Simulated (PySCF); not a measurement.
# doublet NO3 at 6 levels

We compute a comparison of 6 runs (U-r2SCAN/aug-cc-pVDZ, UB3LYP/aug-cc-pVDZ, UBLYP/aug-cc-pVDZ, UM06-2X/aug-cc-pVDZ, UM06-L/aug-cc-pVDZ, UPBE0/aug-cc-pVDZ) of doublet NO3. 

The results are computed with PySCF 2.14.0.

1 further run of the same task is left out (set aside as unsound or not needed).

### Step 1. The structure to begin with

NO3: 4 atoms, total charge 0, spin state doublet. As SMILES of the parent species, `O=[N+]([O-])[O-]`. The coordinates come from a PBE0-D4/def2-TZVPD relaxation. That shape belongs to the parent species and isn't relaxed for this state.

Bond lengths: O1–N2 1.247 Å, N2–O3 1.247 Å, N2–O4 1.247 Å. Angles: O1–N2–O3 120.0°, O1–N2–O4 120.0°, O3–N2–O4 120.0°.

### Step 2. A single-point energy at U-r2SCAN/aug-cc-pVDZ (run 1)

job.py

```python
from pyscf import gto, dft

system = gto.M(
    atom=[
    ('O', (0.296520, 0.524040, 1.091530)),
    ('N', (0.000000, 0.000000, -0.000000)),
    ('O', (0.470440, -1.113360, -0.305120)),
    ('O', (-0.766950, 0.589330, -0.786420)),
],
    verbose=3,
    charge=0,
    spin=1,
    max_memory=1860,
    basis='aug-cc-pvdz',
)

calc0 = dft.UKS(system)
calc0.xc = 'r2scan'
calc0.grids.level = 5
calc0.conv_tol = 1e-10
calc0.kernel()
if not calc0.converged:
    calc0 = calc0.newton().run(calc0.mo_coeff, calc0.mo_occ)

e_final = calc0.e_tot
print('E(%s) = %.9f' % ('R2SCAN', e_final))
```

The run is started by

```
OMP_NUM_THREADS=1 python job.py
```

Standard output:

```text
WARN: HOMO -0.332079407736742 >= LUMO -0.332079407736743

converged SCF energy = -280.160569530397  <S^2> = 0.75525278  2S+1 = 2.0052459
E(R2SCAN) = -280.160569530
```

Wall time 55 s (1 thread of Arm Neoverse V1, shared host); peak memory 0.51 GiB.

### Step 3. A single-point energy at UB3LYP/aug-cc-pVDZ (run 2)

input.py

```python
from pyscf import gto, dft

mol = gto.M(
    atom='O 0.296520 0.524040 1.091530; N 0.000000 0.000000 -0.000000; O 0.470440 -1.113360 -0.305120; O -0.766950 0.589330 -0.786420',
    max_memory=1860,
    verbose=3,
    charge=0,
    basis='aug-cc-pvdz',
    spin=1,
)

ks = dft.UKS(mol, xc='b3lyp')
ks.grids.level = 5
ks.conv_tol = 1e-10
ks.kernel()
if not ks.converged:
    ks = ks.newton().run(ks.mo_coeff, ks.mo_occ)

energy = ks.e_tot
print('Final energy', energy)
```

The run is started by

```
OMP_NUM_THREADS=1 python input.py
```

Standard output:

```text
WARN: HOMO -0.339478276650063 >= LUMO -0.339478276650064

converged SCF energy = -280.27212910073  <S^2> = 0.75669897  2S+1 = 2.0066878
Final energy -280.27212910073035
```

Run time: 25 s. Hardware: 1 thread of Arm Neoverse V1, shared host; peak memory 0.46 GiB.

### Step 4. The energy at UBLYP/aug-cc-pVDZ (run 3)

input.py

```python
from pyscf import gto, dft

molecule = gto.M(
    atom='''
O      0.560342     0.990292     2.062693
N      0.000000     0.000000     0.000000
O      0.889003    -2.103945    -0.576593
O     -1.449325     1.113672    -1.486118
''',
    verbose=3,
    spin=1,
    max_memory=1860,
    unit='bohr',
    basis='aug-cc-pvdz',
)

myscf = dft.UKS(molecule)
myscf.xc = 'blyp'
myscf.grids.level = 5
myscf.conv_tol = 1e-10
myscf.kernel()
if not myscf.converged:
    myscf = myscf.newton().run(myscf.mo_coeff, myscf.mo_occ)

e_final = myscf.e_tot
print('E(%s) = %.9f' % ('BLYP', e_final))
```

The run is started by

```
OMP_NUM_THREADS=1 python input.py
```

Standard output:

```text
WARN: HOMO -0.318105744930197 >= LUMO -0.318105744930199

converged SCF energy = -280.278396760146  <S^2> = 0.75277402  2S+1 = 2.0027721
E(BLYP) = -280.278396760
```

Wall time 23 s (1 thread of Arm Neoverse V1, shared host); peak memory 0.46 GiB.

Runs 4 to 5 aren't shown in full; the table further down has their settings and results.

### Step 5. The energy at UPBE0/aug-cc-pVDZ (run 6)

calc.py

```python
from pyscf import gto, dft

mol = gto.Mole()
mol.atom = '''
O      0.560342     0.990292     2.062693
N      0.000000     0.000000     0.000000
O      0.889003    -2.103945    -0.576593
O     -1.449325     1.113672    -1.486118
'''
mol.spin = 1
mol.verbose = 3
mol.basis = 'aug-cc-pvdz'
mol.max_memory = 1860
mol.unit = 'bohr'
mol.charge = 0
mol.build()

ks = dft.UKS(mol, xc='pbe0')
ks.grids.level = 5
ks.conv_tol = 1e-10
ks.kernel()
if not ks.converged:
    ks = ks.newton().run(ks.mo_coeff, ks.mo_occ)

e_tot = ks.e_tot
print('E = %.10f Eh' % e_tot)
```

The run is started by

```
OMP_NUM_THREADS=1 python calc.py
```

Standard output:

```text
WARN: HOMO -0.338581679018545 >= LUMO -0.338581679018548

converged SCF energy = -279.984755462031  <S^2> = 0.75789405  2S+1 = 2.0078785
E = -279.9847554620 Eh
```

Run time: 22 s. Hardware: 1 thread of Arm Neoverse V1, shared host; peak memory 0.46 GiB.

### Step 6. All runs side by side

| run | level | energy (Eh) | dipole moment (D) | HOMO energy (eV) | LUMO energy (eV) | wall time |
| --- | --- | --- | --- | --- | --- | --- |
| 1 | U-r2SCAN/aug-cc-pVDZ | -280.160570 | 0.00 | -9.21 | -7.41 | 55 s |
| 2 | UB3LYP/aug-cc-pVDZ | -280.272129 | 0.00 | -10.46 | -6.92 | 25 s |
| 3 | UBLYP/aug-cc-pVDZ | -280.278397 | 0.00 | -8.55 | -7.30 | 23 s |
| 4 | UM06-2X/aug-cc-pVDZ | -280.147300 | 0.00 | -11.87 | -5.95 | 52 s |
| 5 | UM06-L/aug-cc-pVDZ | -280.258442 | 0.00 | -9.05 | -7.39 | 55 s |
| 6 | UPBE0/aug-cc-pVDZ | -279.984755 | 0.00 | -10.61 | -6.66 | 22 s |

### Step 7. Results

| quantity | value |
| --- | --- |
| run 6: total energy | -279.98476 Eh |
| run 6: dipole moment | 0.00 D |
| run 6: HOMO energy (highest over α and β) | -10.61 eV |
| run 6: LUMO energy (lowest over α and β) | -6.66 eV |
| run 6: ⟨S²⟩ | 0.758 |

What this shows: Totals of different functionals can't be ranked against each other. All runs together took 3.8 min, the longest 55 s.
